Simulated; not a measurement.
We consider zinc-blende HgS (metastable phase), described by LC-ωPBE (plane waves, PAW).

Input file:

Input:
```yaml
crystal:
  lattice:
    - [0.0, 2.9130744274, 2.9130744274]
    - [2.9130744274, 0.0, 2.9130744274]
    - [2.9130744274, 2.9130744274, 0.0]
  atoms:
    - { symbol: Hg, position: [0.0, 0.0, 0.0] }
    - { symbol: S, position: [0.25, 0.25, 0.25] }
basis:
  ecutwfc: 460
  ecutrho_ratio: 4
  xc_grid: 2
kpoints:
  mp_grid: { grid: [8, 8, 8] }
hamiltonian:
  xc: lc_wpbe
  dispersion: none
  pseudopotentials: { kind: paw }
scf:
  occupations: { method: fermi_dirac, width: 0.01 }
  convergence: { dr2_threshold: 0.0000000002 }
output:
  forces: true
  stress: true
  eigenvalues: true
```

From the output:

```
WARN output.stress: scf.exx.energy_threshold = 1e-6 eV is looser than the 2e-8 eV advised for a stress under a hybrid functional (1e-8 eV for each atom of the …
Crystal: 2 atoms, lattice volume = 49.441 Å³
Basis set: ecut = 460 eV, 1067 PW (Γ), exchange–correlation on 60×60×60 points (8 copies of the dense FFT grid, shifted against one another)
Bands: 17, of which v1, the nominal top of the filled ones, is band 13 counted from 1 (12 counted from 0)
Symmetry: 24 space group operations
Space group: F-43m (ITA 216), of the structure as read, at distance tolerance 3.7e-5 Å
k-points: 29 of 512 (time reversal used)
SCF iter   1: F=—  HF=-14715.745518 eV  |F-HF|=—  |Δ(HF+E_count)|=         —  Δρ=1.01e-3  dr2=5.58e-4
SCF iter   2: F=—  HF=-14715.745698 eV  |F-HF|=—  |Δ(HF+E_count)|=   1.80e-4  Δρ=5.21e-4  dr2=8.54e-5
  ...
SCF 1 converged in 7 iterations: F = -14715.745748 eV  dr2 = 1.34e-11
Crystal: 2 atoms, lattice volume = 49.441 Å³
Initial density: handed on by an earlier stage of this run
Functional: x = pbe(κ = 0.804, μ = 0.2195149727645171) + 1 (exact − pbe) at long range (ω = 0.7558904498503081 Å⁻¹), c = pbe(β = 0.06672455060314922)
SCF 2 converged in 8 iterations: F = -14706.638335 eV  dr2 = 2.73e-12
Crystal: 2 atoms, lattice volume = 49.441 Å³
Crystal: 2 atoms, lattice volume = 49.441 Å³
Crystal: 2 atoms, lattice volume = 49.441 Å³
SCF iter   2: F=—  HF=-14706.772825 eV  |F-HF|=—  |Δ(HF+E_count)|=   5.40e-9  Δρ=1.47e-6  dr2=5.62e-10
SCF iter   3: F=-14706.772825 eV  HF=-14706.772825 eV  |F-HF|=4.00e-11  |Δ(HF+E_count)|=  2.40e-10  Δρ=3.56e-7  dr2=6.16e-11
SCF 5 converged in 3 iterations: F = -14706.772825 eV  dr2 = 6.16e-11
Free energy (F): -14706.772825 eV
Internal energy: -14706.772825 eV  (E = F + TS)
E sigma→0 (E₀):  -14706.772825 eV
Fermi energy:    8.037570 eV
--- Stress (GPa, compression-positive) ---
       -0.002504       0.000000      -0.000000
        0.000000      -0.002504       0.000000
       -0.000000       0.000000      -0.002504
  P = ⅓ Tr σ = -0.0025 GPa (-0.025 kbar)
```

The PAW data were made under PBE.
